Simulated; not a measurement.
**CHNO: composite energy at a relaxed geometry, by script**

The task is a composite energy at a relaxed geometry, for CHNO.

All numbers are computed with an electronic-structure code through its Python package. The levels of theory stand in the script.

## (1) Starting point

Bond lengths: N1–C2 1.136 Å, C2–O3 1.309 Å, O3–H4 1.031 Å. Angles: N1–C2–O3 176.1°, C2–O3–H4 111.2°.

The script holds or builds the structure itself.

## (2) The code

Contents of chno.py:

```python
"""A composite energy for CHNO: DFT geometry, MP2 basis limit, coupled-cluster correction."""

import itertools

import dft as az
from ase.data import atomic_numbers, covalent_radii
import numpy as np


def main() -> None:
    geometry_ang = [
        ("N", (-1.3103, -0.2116, 0.886)),
        ("C", (-0.4569, 0.1104, 0.209)),
        ("O", (0.5641, 0.4011, -0.5575)),
        ("H", (1.2587, -0.3603, -0.5578)),
    ]
    system = az.Crystal.molecule()
    for symbol, xyz in geometry_ang:
        system = system.atom(symbol, xyz)

    calc = (
        system.calculation()
        .basis(gaussian="def2-SVP")
        .functional("r2scan", dispersion="d3bj")
    )
    symbols = [site.symbol for site in system.cartesian_sites]
    start = np.array([site.position_ang for site in system.cartesian_sites], dtype=float)
    r = calc.relax(force_tolerance=0.01).run().report
    end = np.array(r["positions_ang"])
    # pairs closer than 1.2 times the sum of covalent radii, before or after
    radius = [covalent_radii[atomic_numbers[s]] for s in symbols]
    span = lambda where, i, j: np.linalg.norm(where[i] - where[j])
    bonded = [(i, j) for i, j in itertools.combinations(range(len(symbols)), 2) if min(span(start, i, j), span(end, i, j)) < 1.2 * (radius[i] + radius[j])]
    print("pair        before    after (A)")
    for i, j in bonded:
        print(f"{symbols[i]}{i}-{symbols[j]}{j}".ljust(10), f"{span(start, i, j):8.4f} {span(end, i, j):8.4f}")

    minimum = az.Crystal.molecule()
    for symbol, place in zip(symbols, end):
        minimum = minimum.atom(symbol, place.tolist())
    at_minimum = minimum.calculation()
    # MP2 extrapolated to the basis limit, plus the small-basis difference CCSD(T) - MP2
    level = lambda method, basis: at_minimum.basis(gaussian=basis).correlation(method).run().report
    small, large, cluster = level("mp2", "cc-pVDZ"), level("mp2", "cc-pVTZ"), level("ccsd_t", "cc-pVDZ")
    corr = lambda each: (each["free_energy_ev"] - each["reference_energy_ev"]) / 27.211386246
    mp2_limit = (27 * corr(large) - 8 * corr(small)) / 19
    pieces = {"HF / cc-pVTZ": large["reference_energy_ev"] / 27.211386246, "MP2 correlation, DZ-TZ limit": mp2_limit, "CCSD(T) - MP2 / cc-pVDZ": corr(cluster) - corr(small)}
    for name, value in pieces.items():
        print(f"{name:32s} {value:14.6f} Ha")
    print(f"{'sum':32s} {sum(pieces.values()):14.6f} Ha")
    print("T1 diagnostic", round(cluster["correlation"]["coupled_cluster"]["t1_diagnostic"], 4))


if __name__ == "__main__":
    main()
```

## (3) The input behind the calls

The package turns the script's settings into the engine's input (first run):

```yaml
crystal:
  periodic: [false, false, false]
  atoms:
    - { symbol: "N", position_ang: [-1.3103, -0.2116, 0.886] }
    - { symbol: C, position_ang: [-0.4569, 0.1104, 0.209] }
    - { symbol: O, position_ang: [0.5641, 0.4011, -0.5575] }
    - { symbol: H, position_ang: [1.2587, -0.3603, -0.5578] }
basis:
  gaussian:
    orbitals: def2-SVP
hamiltonian:
  xc: r2scan
  dispersion: d3bj
relax:
  f_tol: 0.01
```

## (4) The run

Run with:

```bash
> python chno.py
```

The log of the run:

```text
DeckWarning: the engine holds no damping parameters fitted to this dispersion correction and functional, so the run takes those fitted to r2scan beside the three-body term, which d3bj leaves out (hamiltonian.dispersion, under Limitations)
pair        before    after (A)
N0-C1        1.1359   1.1665
C1-O2        1.3094   1.2931
O2-H3        1.0306   0.9716
HF / cc-pVTZ                        -167.788495 Ha
MP2 correlation, DZ-TZ limit          -0.626002 Ha
CCSD(T) - MP2 / cc-pVDZ               -0.024514 Ha
sum                                 -168.439012 Ha
T1 diagnostic 0.0143
```

(Warnings from the package without file and line.)

Run time: 5.9 s. Hardware: 1 thread of Intel Xeon 6975P-C (Granite Rapids), shared host; peak memory 0.21 GiB.

Lines on the test bed's own set-up are left out of the output.

A comment line of the script is reworded here; the code is as run.

## (5) Path of the relaxation of run 0

The steps of the relaxation:

```csv
step,E - E(step 1) (eV),largest force component (eV/Å)
1,0.0000,4.0635
2,-0.1466,0.5503
3,-0.1586,0.3636
4,-0.1693,0.0285
5,-0.1696,0.0358
6,-0.1697,0.0044
```

Step 1 is the start.

Before: Bond lengths: N1–C2 1.136 Å, C2–O3 1.309 Å, O3–H4 1.031 Å. Angles: N1–C2–O3 176.1°, C2–O3–H4 111.2°.

After: Bond lengths: N1–C2 1.166 Å, C2–O3 1.293 Å, O3–H4 0.972 Å. Angles: N1–C2–O3 176.6°, C2–O3–H4 110.1°.

Run 0 is this relaxation; the runs after it count from 1.

## (6) What each run gave

The 3 runs, in the order started:

| run | basis | method | energy (eV) | iterations in all | CPU time (s) |
| --- | --- | --- | --- | --- | --- |
| 1 | cc-pVDZ | mp2 | -4577.1140 | 12 | 0.13 |
| 2 | cc-pVTZ | mp2 | -4581.5069 | 12 | 0.44 |
| 3 | cc-pVDZ | ccsd_t | -4577.7811 | 19 | 0.35 |

## (7) Results

| quantity | value |
| --- | --- |
| T1 diagnostic | 0.0143 |
| composite energy | -168.439012 Ha |
| runs compared | 3 |

**Reading.** All 3 runs converged, in 12 to 19 cycles. A T1 diagnostic under about 0.02 supports a single-reference treatment, as here. Run 0: The relaxation took 5 moves; the largest shift is 0.068 Å, of atom 2 (C). Caveats:
- The sum leaves out core correlation, relativity, the Hartree-Fock basis error and zero-point energy; a DZ-TZ extrapolation is rough.
- Inner cores stay frozen, so this is valence correlation.
- An extrapolation from small basis sets is rough.
- A dispersion term here runs with damping parameters fitted for another variant or functional.
